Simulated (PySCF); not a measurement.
PySCF input for difluoromethane (CH2F2), SMILES FCF, PBE/def2-TZVPD. Geometry: ωB97X-D3(BJ)/def2-TZVP.

```python
import numpy as np
from pyscf import gto, scf, dft, lo
from pyscf.data import radii
from pyscf.prop.polarizability import rks as pol

mol = gto.M(
    atom='''
    F    -1.10347104   -0.00000000   -0.29050685
    C    -0.00000000    0.00000000    0.50363662
    F     1.10347104   -0.00000000   -0.29050685
    H     0.00000000   -0.91383235    1.10365180
    H     0.00000000    0.91383235    1.10365179
    ''',
    basis='def2-TZVPD',
    charge=0,
    spin=0,
    symmetry=True,
    max_memory=1600,
    verbose=4,
)
mf = dft.RKS(mol, xc='pbe').density_fit(auxbasis='def2-universal-jkfit')
mf.grids.level = 3
mf.conv_tol = 1e-10
mf.max_cycle = 100
mf.kernel()
mf.analyze()

# [left out here: the lines that compute and print the populations, bond orders and multipoles]
```

It prints:

```
PySCF version 2.14.0

[INPUT] verbose = 4
[INPUT] num. atoms = 5
[INPUT] num. electrons = 26
[INPUT] charge = 0
[INPUT] spin (= nelec alpha-beta = 2S) = 0
[INPUT] symmetry True subgroup None
[INPUT] Mole.unit = angstrom
[INPUT] Symbol           X                Y                Z      unit          X                Y                Z       unit  Magmom
[INPUT]  1 F     -1.103471040000   0.000000000000  -0.290506850000 AA   -2.085258051989   0.000000000000  -0.548978383810 Bohr   0.0
[INPUT]  2 C      0.000000000000   0.000000000000   0.503636620000 AA    0.000000000000   0.000000000000   0.951735278102 Bohr   0.0
[INPUT]  3 F      1.103471040000   0.000000000000  -0.290506850000 AA    2.085258051989   0.000000000000  -0.548978383810 Bohr   0.0
[INPUT]  4 H      0.000000000000  -0.913832350000   1.103651800000 AA    0.000000000000  -1.726892865268   2.085599638883 Bohr   0.0
[INPUT]  5 H      0.000000000000   0.913832350000   1.103651790000 AA    0.000000000000   1.726892865268   2.085599619986 Bohr   0.0

nuclear repulsion = 77.0872856469121
point group symmetry = C2v
symmetry origin: [0.00000000e+00 0.00000000e+00 7.26817768e-10]
symmetry axis x: [1. 0. 0.]
symmetry axis y: [0.00000000e+00 1.00000000e+00 2.40045639e-09]
symmetry axis z: [ 0.00000000e+00 -2.40045628e-09  1.00000000e+00]
num. orbitals of irrep A1 = 51
num. orbitals of irrep A2 = 19
num. orbitals of irrep B1 = 37
num. orbitals of irrep B2 = 28
number of shells = 51
number of NR pGTOs = 184
number of NR cGTOs = 135
basis = def2-TZVPD
ecp = {}


[settings echo left out]
init E= -239.055755137845
HOMO (B2) = -0.346827248494136  LUMO (A1) = -0.0105204393369362  gap/eV = 9.15137
cycle= 1 E= -238.796738253846  delta_E= 0.259  |g|= 0.627  |ddm|= 1.51
HOMO (B2) = -0.235538229568968  LUMO (A1) = -0.00968863689770671  gap/eV = 6.14568
cycle= 2 E= -238.616639278107  delta_E= 0.18  |g|= 1.27  |ddm|= 0.858
HOMO (B2) = -0.297947284453656  LUMO (A1) = -0.00277239977179988  gap/eV = 8.03212
[...]
MO #37 (A2 #4), energy= 0.368395345153148 occ= 0
MO #38 (B2 #8), energy= 0.408280796328282 occ= 0
MO #39 (B1 #11), energy= 0.415625255023649 occ= 0
MO #40 (A1 #17), energy= 0.416530100881381 occ= 0
MO #41 (A1 #18), energy= 0.472010441230971 occ= 0
MO #42 (B2 #9), energy= 0.556973939451759 occ= 0
MO #43 (A1 #19), energy= 0.564913620421422 occ= 0
MO #44 (B1 #12), energy= 0.572696239405694 occ= 0
MO #45 (A2 #5), energy= 0.583051633457881 occ= 0
MO #46 (B1 #13), energy= 0.636061841701363 occ= 0
MO #47 (A1 #20), energy= 0.637979494778936 occ= 0
MO #48 (B2 #10), energy= 0.638601948554877 occ= 0
MO #49 (A2 #6), energy= 0.668091667445859 occ= 0
MO #50 (A1 #21), energy= 0.695102145709601 occ= 0
MO #51 (B2 #11), energy= 0.695141280075153 occ= 0
MO #52 (B1 #14), energy= 0.71521517477796 occ= 0
MO #53 (A1 #22), energy= 0.742196980253279 occ= 0
MO #54 (A1 #23), energy= 0.862214491378456 occ= 0
MO #55 (A2 #7), energy= 0.871238460069508 occ= 0
MO #56 (A1 #24), energy= 0.957417072062537 occ= 0
MO #57 (B1 #15), energy= 0.972152692833518 occ= 0
MO #58 (B2 #12), energy= 1.00617081139368 occ= 0
MO #59 (B2 #13), energy= 1.06210152231583 occ= 0
MO #60 (B1 #16), energy= 1.08140409352045 occ= 0
MO #61 (A1 #25), energy= 1.08215325335244 occ= 0
MO #62 (A2 #8), energy= 1.09707701902299 occ= 0
MO #63 (B1 #17), energy= 1.13012899660378 occ= 0
MO #64 (A1 #26), energy= 1.16151735973954 occ= 0
MO #65 (A1 #27), energy= 1.21893085802479 occ= 0
MO #66 (B1 #18), energy= 1.26791695821027 occ= 0
MO #67 (B2 #14), energy= 1.59016528651726 occ= 0
MO #68 (A1 #28), energy= 1.64274602487444 occ= 0
MO #69 (B1 #19), energy= 1.74995362649145 occ= 0
MO #70 (B2 #15), energy= 1.75504119691615 occ= 0
MO #71 (A2 #9), energy= 1.8008602668102 occ= 0
MO #72 (A1 #29), energy= 1.92097210353915 occ= 0
MO #73 (B1 #20), energy= 2.02431515077303 occ= 0
MO #74 (A1 #30), energy= 2.04902306144236 occ= 0
MO #75 (B2 #16), energy= 2.06385506284482 occ= 0
MO #76 (A2 #10), energy= 2.14412424422412 occ= 0
MO #77 (B1 #21), energy= 2.19546035457728 occ= 0
MO #78 (B1 #22), energy= 2.28656752119621 occ= 0
MO #79 (A1 #31), energy= 2.32588394464247 occ= 0
MO #80 (A1 #32), energy= 2.33640903024809 occ= 0
MO #81 (B2 #17), energy= 2.35586420214084 occ= 0
MO #82 (B2 #18), energy= 2.45942746684276 occ= 0
MO #83 (A1 #33), energy= 2.47356458468689 occ= 0
MO #84 (B2 #19), energy= 2.63425755043113 occ= 0
MO #85 (A2 #11), energy= 2.7113561395739 occ= 0
MO #86 (B1 #23), energy= 2.72463865274621 occ= 0
MO #87 (A1 #34), energy= 2.76328069436216 occ= 0
MO #88 (A1 #35), energy= 2.85490041539333 occ= 0
MO #89 (A2 #12), energy= 3.07164014425262 occ= 0
MO #90 (B1 #24), energy= 3.0956571503612 occ= 0
MO #91 (A1 #36), energy= 3.11213918214967 occ= 0
MO #92 (B1 #25), energy= 3.20229230292404 occ= 0
MO #93 (B2 #20), energy= 3.23072556459106 occ= 0
MO #94 (A2 #13), energy= 3.23106178843192 occ= 0
MO #95 (A1 #37), energy= 3.36368221670854 occ= 0
MO #96 (B2 #21), energy= 3.39151011766362 occ= 0
MO #97 (A1 #38), energy= 3.45984761665785 occ= 0
MO #98 (B1 #26), energy= 3.46511080378957 occ= 0
MO #99 (A2 #14), energy= 3.70804308416349 occ= 0
MO #100 (B2 #22), energy= 3.72076117666583 occ= 0
MO #101 (A1 #39), energy= 3.77256784574799 occ= 0
MO #102 (B1 #27), energy= 3.79841903417523 occ= 0
MO #103 (B1 #28), energy= 3.97121867664482 occ= 0
MO #104 (A1 #40), energy= 3.97489431932659 occ= 0
MO #105 (B2 #23), energy= 4.20724145090465 occ= 0
MO #106 (A1 #41), energy= 4.36598754932314 occ= 0
MO #107 (B1 #29), energy= 5.12088494455143 occ= 0
MO #108 (A1 #42), energy= 5.17061026930075 occ= 0
MO #109 (A2 #15), energy= 6.71604083337868 occ= 0
MO #110 (B1 #30), energy= 6.7225815587888 occ= 0
MO #111 (B2 #24), energy= 6.72260003760254 occ= 0
MO #112 (A1 #43), energy= 6.73074595943736 occ= 0
MO #113 (A2 #16), energy= 6.75988062984053 occ= 0
MO #114 (B1 #31), energy= 6.78160585314731 occ= 0
MO #115 (A1 #44), energy= 6.81905953569753 occ= 0
MO #116 (B2 #25), energy= 6.90112824138306 occ= 0
MO #117 (A1 #45), energy= 7.01657450428821 occ= 0
MO #118 (B2 #26), energy= 7.13826887520525 occ= 0
MO #119 (A2 #17), energy= 7.17215423301344 occ= 0
MO #120 (B1 #32), energy= 7.17844526516664 occ= 0
MO #121 (A1 #46), energy= 7.27960070623507 occ= 0
MO #122 (B1 #33), energy= 7.39317510269671 occ= 0
MO #123 (A2 #18), energy= 8.30552797900851 occ= 0
MO #124 (B1 #34), energy= 8.32852000468968 occ= 0
MO #125 (A1 #47), energy= 8.37568055270805 occ= 0
MO #126 (B2 #27), energy= 8.39552954229545 occ= 0
MO #127 (B1 #35), energy= 8.57643927083976 occ= 0
MO #128 (B2 #28), energy= 8.61389666099794 occ= 0
MO #129 (A2 #19), energy= 8.62496092292002 occ= 0
MO #130 (A1 #48), energy= 8.77059242081735 occ= 0
MO #131 (A1 #49), energy= 9.05854357356519 occ= 0
MO #132 (B1 #36), energy= 9.16197019140954 occ= 0
MO #133 (A1 #50), energy= 22.2434845223013 occ= 0
MO #134 (B1 #37), energy= 56.7678123971517 occ= 0
MO #135 (A1 #51), energy= 56.8098347876703 occ= 0
 ** Mulliken pop on meta-lowdin orthogonal AOs  **
 ** Mulliken pop  **
pop of  0 F 1s            1.99995
pop of  0 F 2s            1.84352
pop of  0 F 3s            0.00446
pop of  0 F 4s            0.00063
pop of  0 F 5s            0.00021
pop of  0 F 6s            0.00023
pop of  0 F 2px           1.66677
pop of  0 F 2py           1.95846
pop of  0 F 2pz           1.77893
pop of  0 F 3px           0.00181
pop of  0 F 3py           0.00474
pop of  0 F 3pz           0.00262
pop of  0 F 4px           0.00022
pop of  0 F 4py           0.00027
pop of  0 F 4pz           0.00026
pop of  0 F 5px           0.00042
pop of  0 F 5py           0.00033
pop of  0 F 5pz           0.00052
pop of  0 F 3dxy          0.00076
pop of  0 F 3dyz          0.00054
pop of  0 F 3dz^2         0.00100
pop of  0 F 3dxz          0.00323
pop of  0 F 3dx2-y2       0.00178
pop of  0 F 4dxy          0.00016
pop of  0 F 4dyz          0.00014
pop of  0 F 4dz^2         0.00026
pop of  0 F 4dxz          0.00088
pop of  0 F 4dx2-y2       0.00043
pop of  0 F 5dxy          0.00019
pop of  0 F 5dyz          0.00006
pop of  0 F 5dz^2         0.00022
pop of  0 F 5dxz          0.00029
pop of  0 F 5dx2-y2       0.00014
pop of  0 F 4f-3          0.00003
pop of  0 F 4f-2          0.00004
pop of  0 F 4f-1          0.00000
pop of  0 F 4f+0          0.00004
pop of  0 F 4f+1          0.00008
pop of  0 F 4f+2          0.00012
pop of  0 F 4f+3          0.00005
pop of  1 C 1s            1.99986
pop of  1 C 2s            0.98501
pop of  1 C 3s            0.00691
pop of  1 C 4s            0.00039
pop of  1 C 5s            0.00010
pop of  1 C 6s            0.00006
pop of  1 C 2px           0.62913
pop of  1 C 2py           1.16638
pop of  1 C 2pz           0.83616
pop of  1 C 3px           0.00904
pop of  1 C 3py           0.00679
pop of  1 C 3pz           0.00775
pop of  1 C 4px           0.00076
pop of  1 C 4py           0.00079
pop of  1 C 4pz           0.00068
pop of  1 C 3dxy          0.00521
pop of  1 C 3dyz          0.00422
pop of  1 C 3dz^2         0.00410
pop of  1 C 3dxz          0.00307
pop of  1 C 3dx2-y2       0.00340
pop of  1 C 4dxy          0.00001
pop of  1 C 4dyz          0.00001
pop of  1 C 4dz^2         0.00014
pop of  1 C 4dxz          0.00018
pop of  1 C 4dx2-y2       0.00028
pop of  1 C 5dxy          0.00001
pop of  1 C 5dyz          0.00012
pop of  1 C 5dz^2         0.00030
pop of  1 C 5dxz          0.00012
pop of  1 C 5dx2-y2       0.00012
pop of  1 C 4f-3          0.00003
pop of  1 C 4f-2          0.00016
pop of  1 C 4f-1          0.00008
pop of  1 C 4f+0          0.00004
pop of  1 C 4f+1          0.00023
pop of  1 C 4f+2          0.00200
pop of  1 C 4f+3          0.00016
pop of  2 F 1s            1.99995
pop of  2 F 2s            1.84352
pop of  2 F 3s            0.00446
pop of  2 F 4s            0.00063
pop of  2 F 5s            0.00021
pop of  2 F 6s            0.00023
pop of  2 F 2px           1.66677
pop of  2 F 2py           1.95846
pop of  2 F 2pz           1.77893
pop of  2 F 3px           0.00181
pop of  2 F 3py           0.00474
pop of  2 F 3pz           0.00262
pop of  2 F 4px           0.00022
pop of  2 F 4py           0.00027
pop of  2 F 4pz           0.00026
pop of  2 F 5px           0.00042
pop of  2 F 5py           0.00033
pop of  2 F 5pz           0.00052
pop of  2 F 3dxy          0.00076
pop of  2 F 3dyz          0.00054
pop of  2 F 3dz^2         0.00100
pop of  2 F 3dxz          0.00323
pop of  2 F 3dx2-y2       0.00178
pop of  2 F 4dxy          0.00016
pop of  2 F 4dyz          0.00014
pop of  2 F 4dz^2         0.00026
pop of  2 F 4dxz          0.00088
pop of  2 F 4dx2-y2       0.00043
pop of  2 F 5dxy          0.00019
pop of  2 F 5dyz          0.00006
pop of  2 F 5dz^2         0.00022
pop of  2 F 5dxz          0.00029
pop of  2 F 5dx2-y2       0.00014
pop of  2 F 4f-3          0.00003
pop of  2 F 4f-2          0.00004
pop of  2 F 4f-1          0.00000
pop of  2 F 4f+0          0.00004
pop of  2 F 4f+1          0.00008
pop of  2 F 4f+2          0.00012
pop of  2 F 4f+3          0.00005
pop of  3 H 1s            0.87202
pop of  3 H 2s            0.00635
pop of  3 H 3s            0.00333
pop of  3 H 2px           0.00125
pop of  3 H 2py           0.00099
pop of  3 H 2pz           0.00091
pop of  3 H 3px           0.00130
pop of  3 H 3py           0.00070
pop of  3 H 3pz           0.00144
pop of  4 H 1s            0.87202
pop of  4 H 2s            0.00635
pop of  4 H 3s            0.00333
pop of  4 H 2px           0.00125
pop of  4 H 2py           0.00099
pop of  4 H 2pz           0.00091
pop of  4 H 3px           0.00130
pop of  4 H 3py           0.00070
pop of  4 H 3pz           0.00144
 [note: PySCF takes these on meta-Lowdin orbitals]
 ** Mulliken atomic charges  **
charge of    0F =     -0.27482
charge of    1C =      0.32620
charge of    2F =     -0.27482
charge of    3H =      0.11172
charge of    4H =      0.11172
Dipole moment(X, Y, Z, Debye): -0.00000, -0.00000,  1.80527
Mulliken charges [-0.1991  0.1641 -0.1991  0.117   0.117 ] spin [0. 0. 0. 0. 0.]
lowdin charges [ 0.0279 -0.2962  0.0279  0.1202  0.1202] spin [0. 0. 0. 0. 0.]
meta_lowdin charges [-0.2748  0.3262 -0.2748  0.1117  0.1117] spin [0. 0. 0. 0. 0.]
IAO charges [-0.2944  0.2928 -0.2944  0.148   0.148 ] spin [0. 0. 0. 0. 0.]
bond order F1-C2: Mayer 0.991, Wiberg (Lowdin) 2.050
bond order F1-F3: Mayer 0.009, Wiberg (Lowdin) 0.349
bond order C2-F3: Mayer 0.991, Wiberg (Lowdin) 2.050
bond order F1-H4: Mayer 0.028, Wiberg (Lowdin) 0.172
bond order C2-H4: Mayer 0.967, Wiberg (Lowdin) 0.793
bond order F3-H4: Mayer 0.028, Wiberg (Lowdin) 0.172
bond order F1-H5: Mayer 0.028, Wiberg (Lowdin) 0.172
bond order C2-H5: Mayer 0.967, Wiberg (Lowdin) 0.793
bond order F3-H5: Mayer 0.028, Wiberg (Lowdin) 0.172
bond order H4-H5: Mayer -0.010, Wiberg (Lowdin) 0.102
dipole / D [-0.     -0.      1.8053] traceless quadrupole (Buckingham) / D A [[-3.5365  0.      0.    ]
 [ 0.      1.8427 -0.    ]
 [ 0.     -0.      1.6938]]
ESP charges [-0.1875  0.2182 -0.1875  0.0784  0.0784]
Isotropic polarizability 18.968638879
Polarizability anisotropy 2.04904268807
```

Self-consistency was reached.
